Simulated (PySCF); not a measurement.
Cost against size for one kind of job: PBE0-D3(BJ)/def2-SVP geometry optimisation, gas phase (PySCF 2.14.0); work: geometry optimisation from a GFN2-xTB start. Hardware: x86-64 server, one thread, no GPU, on a shared host. Other jobs ran on the host; a repeat could differ by tens of per cent or more.

```json
{"species (SMILES)": "O=[C][O-] (charge -1 and doublet state)", "atoms": "3", "electrons": "23", "basis functions": "42", "SCF cycles": "28", "gradient evaluations": "4", "wall time": "1.8 s"}
{"species (SMILES)": "[OH][Nb]([OH])([OH])[OH] (doublet state)", "atoms": "9", "electrons": "77", "basis functions": "107", "SCF cycles": "322", "gradient evaluations": "37", "wall time": "?"}
{"species (SMILES)": "N#Cc1cc[n-]c1F", "atoms": "10", "electrons": "56", "basis functions": "122", "SCF cycles": "41", "gradient evaluations": "6", "wall time": "?"}
{"species (SMILES)": "C[N+](C)(C)[BH2-]Br", "atoms": "17", "electrons": "76", "basis functions": "157", "SCF cycles": "30", "gradient evaluations": "5", "wall time": "?"}
{"species (SMILES)": "CN(C)C1[S][Cu]2([S]C(=[S]->2)N(C)C)<-[S]=1 (doublet state)", "atoms": "25", "electrons": "155", "basis functions": "275", "SCF cycles": "202", "gradient evaluations": "22", "wall time": "29 min"}
```

Question: Estimate the withheld figures.

Answer: `[OH][Nb]([OH])([OH])[OH]`: 4.3 min; `N#Cc1cc[n-]c1F`: 23 s; `C[N+](C)(C)[BH2-]Br`: 51 s.

Question: With all rows, how does the wall time grow with the number of basis functions N?

Answer: A straight line through log(time) against log(N) has slope 3.3 between N = 42 and 275, and the rows scatter about it by a factor of about 4.1 (standard error of the fit). This is a fit to these rows, whose iteration counts differ, not the method's formal scaling.

Question: Which species took longest, and how many times the shortest run?

Answer: `CN(C)C1[S][Cu]2([S]C(=[S]->2)N(C)C)<-[S]=1`, at 29 min: about 970 times the shortest (1.8 s).
